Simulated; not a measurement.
A run for the program: R-PBE0/def2-TZVPPD on C2H4 (SMILES C=C) with ghost functions. Files ending in .json are basis or fitting sets from the Basis Set Exchange.

Input:
```yaml
crystal:
  periodic: [false, false, false]
  atoms:
    - {symbol: C, position_ang: [0.45191835, 0.47742770, 0.73907895]}
    - {symbol: C, position_ang: [-0.42315524, -0.51408969, 0.63306070]}
    - {symbol: H, position_ang: [1.20961828, 0.46828871, 1.51332629]}
    - {symbol: H, position_ang: [0.44869161, 1.31842951, 0.05561793]}
    - {symbol: H, position_ang: [-1.18062605, -0.52778837, -0.14183392]}
    - {symbol: H, position_ang: [-0.39736614, -1.35251528, 1.31864640]}
basis:
  gaussian:
    orbitals: def2-TZVPPD.json
    ghost_atoms:
      - {symbol: N, position_ang: [-0.95896319, 0.49576455, 3.91924576]}
      - {symbol: C, position_ang: [-0.07046538, -0.34945146, 4.49093511]}
      - {symbol: O, position_ang: [0.75008509, -1.00839698, 3.88875603]}
      - {symbol: H, position_ang: [-0.96336009, 0.60628675, 2.91508911]}
      - {symbol: H, position_ang: [-1.61370207, 1.01158839, 4.47957099]}
      - {symbol: H, position_ang: [-0.16454095, -0.38471648, 5.59195763]}
hamiltonian:
  xc: {name: PBE0}
scf: {lower_state_search: off}
```

Output:

```
WARN dft: RAYON_NUM_THREADS=1 ignored (pool sized by the plan → 1); use --threads N
Functional definition: PBE0
these checks for a lower state are left out or cut short: stability, starts, cluster_reference, orbital_swaps, neighbouring_geometries, increment
integrals: 0.22 GiB planned
1255 factors; their error is unknown
mean field: 2.00 GiB planned
mean field evaluation 1: about -2131.6310 eV, gradient 4.5e1 eV
mean field evaluation 2: about -2130.6712 eV, gradient 4.7e1 eV
mean field evaluation 4: about -2136.4728 eV, gradient 2.7e-1 eV
mean field evaluation 8: about -2136.4666 eV, gradient 4.5e-1 eV
mean field evaluation 16: about -2136.4669 eV, gradient 5.1e-7 eV
mean field -2136.46687433 eV, -78.5137094825 hartree, gradient 5.3e-7 eV, S^2 0.000000; 0 other end points of the search recorded, 0 dependent functions left out
reference -2136.46690258 eV, -78.5137105205 hartree; 8, 8 occupied and 299, 299 virtual orbitals, 1255 factors
Total energy: -2136.46690258 eV, -78.5137105205 hartree
Checks for a lower state left out: stability, starts, cluster_reference, orbital_swaps, neighbouring_geometries, increment
```

The calculation finished and met its thresholds.

Cost: about 5 core-seconds (a rough figure).
